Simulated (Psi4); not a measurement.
# [BN2H6]− (SMILES N[BH2-]N), step by step, part 2 of 2

Psi4 1.11. Earlier steps stand in the parts before.

## (4) Results

This closing draws on all 2 parts.

| quantity | value |
| --- | --- |
| run 1, PBE-D3(BJ)/def2-SVP: total energy at the end | -137.70467 Eh |
| run 1, PBE-D3(BJ)/def2-SVP: HOMO energy | 1.62 eV |
| run 1, PBE-D3(BJ)/def2-SVP: LUMO energy | 6.06 eV |
| run 1, PBE-D3(BJ)/def2-SVP: HOMO–LUMO gap (to an unbound level, set by the basis) | 4.44 eV |
| run 1, PBE-D3(BJ)/def2-SVP: dispersion energy | -12.01 kJ/mol |
| run 2, PBE-D3(BJ)/def2-SVP: lowest harmonic wavenumber | 56 cm⁻¹ |
| run 2, PBE-D3(BJ)/def2-SVP: highest harmonic wavenumber | 3384 cm⁻¹ |
| run 2, PBE-D3(BJ)/def2-SVP: zero-point energy | 181.4 kJ/mol |
| run 2, PBE-D3(BJ)/def2-SVP: ideal-gas entropy at 298.15 K (symmetry number 1 as used) | 69.3 cal/(mol K) |

**Reading.** The optimisation (run 1, PBE-D3(BJ)/def2-SVP) took 5 steps and changed the energy by -0.077 eV. The HOMO (run 1, PBE-D3(BJ)/def2-SVP) lies at positive energy, 1.62 eV, as semi-local functionals often give for anions; only total energies tell whether the electron is bound. All 21 modes (run 2, PBE-D3(BJ)/def2-SVP) are real, so the shape is a minimum at this level.

Time and hardware: of two timed runs behind this (inputs of 9 atoms), the shorter took 32 s of wall time and the longer 5.7 min, on one thread of AMD EPYC 7B13 (Zen 3). Launch command of the longer: `psi4 -i bh6n2.inp -o bh6n2.out -n 1`. The hosts were shared with other jobs, which can slow a run.
